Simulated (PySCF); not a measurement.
# What builds the first ionisation energy along group 16

Calculated with PySCF 2.14 from differences of total energies of unrestricted determinants, without spin-orbit coupling. Each column adds one step, in eV (sums use unrounded values): valence MP2, valence CCSD, valence triples, then the next inner shell at CCSD(T) (O 1s, Se 3s 3p 3d, Te 4s 4p 4d, Po 5s 5p 5d). References (NIST) marked * lie between the lowest fine-structure levels; the others compare directly ((s) semi-empirical, (t) theoretical).

| element | UHF | + MP2 | + CCSD | + (T) | + inner shell | sum | reference |
| --- | --- | --- | --- | --- | --- | --- | --- |
| O [He] 2s2 2p4 → [He] 2s2 2p3 (x2c-TZVPPall, spin-free X2C) | 12.007 | 1.242 | 0.036 | 0.035 | 0.008 | 13.329 | 13.608 |
| Se [Ar] 3d10 4s2 4p4 → [Ar] 3d10 4s2 4p3 (x2c-TZVPPall, spin-free X2C) | 8.543 | 0.674 | 0.113 | 0.028 | 0.029 | 9.387 | 9.635 |
| Te [Kr] 4d10 5s2 5p4 → [Kr] 4d10 5s2 5p3 (x2c-TZVPPall, spin-free X2C) | 7.751 | 0.586 | 0.118 | 0.024 | 0.052 | 8.531 | 8.749 |
| Po [Xe] 4f14 5d10 6s2 6p4 → [Xe] 4f14 5d10 6s2 6p3 (x2c-TZVPPall, spin-free X2C) | 7.287 | 0.607 | 0.118 | 0.025 | 0.062 | 8.100 | 8.418 * |

What remains against the references is mostly basis incompleteness and, for starred values, spin-orbit coupling.

These are valence bases, so the inner-shell step is incomplete.
